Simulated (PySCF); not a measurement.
Molecule: SMILES C[BH2-][PH3+], CH$_{8}$BP.

Geometry:
```
atom   x (Å)   y (Å)   z (Å)
  C1  -1.407   0.586   0.021
  B2  -0.368  -0.608   0.329
  P3   1.423  -0.117  -0.265
  H4  -2.405   0.273   0.371
  H5  -1.175   1.528   0.547
  H6  -1.514   0.820  -1.052
  H7  -0.145  -0.842   1.514
  H8  -0.528  -1.645  -0.308
  H9   1.638   0.168  -1.638
 H10   2.049   1.024   0.303
 H11   2.439  -1.080  -0.056
```

Spin–spin couplings on one PBE0-D3(BJ)/def2-SVP geometry, PySCF, gas phase, non-relativistic, equivalent pairs averaged (spin–dipole term only in couplings to heteroatoms); isotopes 31P, 1H, 13C, 11B; functional B3LYP.

Question: How do the couplings (Hz) change with the basis set? Times are CPU seconds on shared hosts with different chips, so compare them loosely. Far from the basis limit: 6-31G*, pcJ-0, def2-TZVP, cc-pVTZ.

Answer: 
```tsv
basis set	functions	1J(P3,H9)	1J(C1,H4)	1J(B2,H7)	1J(C1,B2)	1J(B2,P3)	2J(H4,H5)	2J(H7,H8)	core-s
6-31G*	62	300.9	134.1	128.0	70.8	31.6	-15.7	-13.8	3.3
pcJ-0	67	296.0	106.1	105.4	44.9	-20.3	-14.2	-13.1	5
def2-TZVP	147	265.6	118.3	106.9	52.9	3.8	-12.5	-11.4	12
pcJ-1	165	328.1	125.3	113.4	53.0	4.9	-14.6	-13.6	8.3
cc-pVTZ	206	239.3	111.2	112.5	47.0	-14.1	-12.0	-11.8	15
aug-cc-pVTZ-J	320	319.5	126.3	113.3	51.6	-2.3	-14.9	-14.4	39
```

The Fermi-contact term samples the wavefunction at the nucleus, which is why sets with added tight s functions (names with J) are made for couplings.

Hardware for the timed runs behind this: one thread of Arm Neoverse V2 or Intel Xeon Platinum 8259CL (where recorded). Some machines were shared with other jobs.
